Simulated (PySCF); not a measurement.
Open-shell species derived from `C=CC#N`. All by UKS B3LYP (pcH-1 on C H N) in PySCF, non-relativistic with spin–orbit coupling as a perturbation, on GFN2-xTB geometries; isolated species, one conformer each; SCF stability not tested in every run; [CH2+][CH]C#N (charge +1 and doublet state) is twisted by about 20° about a bond between low-coordinate atoms. Couplings are magnitudes for isotopes of over 50 % abundance, averaged over nuclei equivalent by connectivity (but not across a short bond from an atom whose three angles sum to over 350°); populations are Mulliken's. Couplings are sensitive to structure, and on GFN2-xTB geometries they can be far from those on DFT ones, by a factor of two or more for some ions and for spin on atoms past the first row.

| species | change | ⟨S²⟩ | g1 | g2 | g3 | largest spin population on | largest couplings |
| --- | --- | --- | --- | --- | --- | --- | --- |
| C[CH]C#N | H added to sp2 C | 0.765 | 2.0022 | 2.0033 | 2.0036 | carbon bonded to 2 C and H (0.83) | 3 × 1H 67 MHz, 1 × 1H 55 MHz, 1 × 14N 10 MHz |
| [CH2+][CH]C#N (charge +1 and doublet state) | electron removed | 0.762 | 2.0023 | 2.0040 | 2.0056 | carbon bonded to C and 2 H (0.46) | 1 × 1H 14 MHz, 1 × 1H 11 MHz, 1 × 14N 7 MHz, 1 × 1H 4 MHz |
| C=[C]C#N | H removed from sp2 C | 0.774 | 2.0008 | 2.0023 | 2.0038 | carbon bonded to 2 C (0.80) | 2 × 1H 150 MHz, 1 × 14N 12 MHz |

Q: Predict the same entries for `[H]/[C]=C\C#N` [radical] (H removed from sp2 C).

A: ⟨S²⟩: 0.762; g1: 2.0017; g2: 2.0022; g3: 2.0028; largest spin population on: carbon bonded to C and H (1.07); largest couplings: 1 × 1H 112 MHz, 1 × 1H 39 MHz. The Mulliken spin populations are largest on C1 (+1.07), C2 (-0.17) and C3 (+0.07). No atom but C1 exceeds +0.15. The positive populations add up to 1.19 and the negative ones to -0.19, together 2S = 1. (Numbering: [H]/[C:1]=[CH:2]\[C:3]#[N:4] (hydrogens: H5 on C1; H6 on C2).)

Q: How many first-order lines does each doublet give under fast tumbling, over what width, and where is its centre at 9.5 GHz?

A: 
```json
{"species": "[H]/[C]=C\\C#N", "lines": "4", "width (mT)": "5.4", "centre (mT)": "338.99"}
{"species": "C[CH]C#N", "lines": "24", "width (mT)": "9.9", "centre (mT)": "338.86"}
{"species": "[CH2+][CH]C#N (charge +1 and doublet state)", "lines": "24", "width (mT)": "1.5", "centre (mT)": "338.70"}
{"species": "C=[C]C#N", "lines": "9", "width (mT)": "11.6", "centre (mT)": "338.99"}
```

Splittings under 0.05 mT aren't counted.

Means can hide wide spreads in the frozen geometry: C[CH]C#N, 3 × 1H from 2 to 100 MHz (mean 67). The drawing needn't show where the spin sits: the atom drawn as the radical centre holds a spin population of 0.28 in [CH2+][CH]C#N (charge +1 and doublet state).

Cost: 4 timed runs behind this (inputs of 6 to 8 atoms) took 15 to 23 s of wall time each, on one thread (processor not recorded).
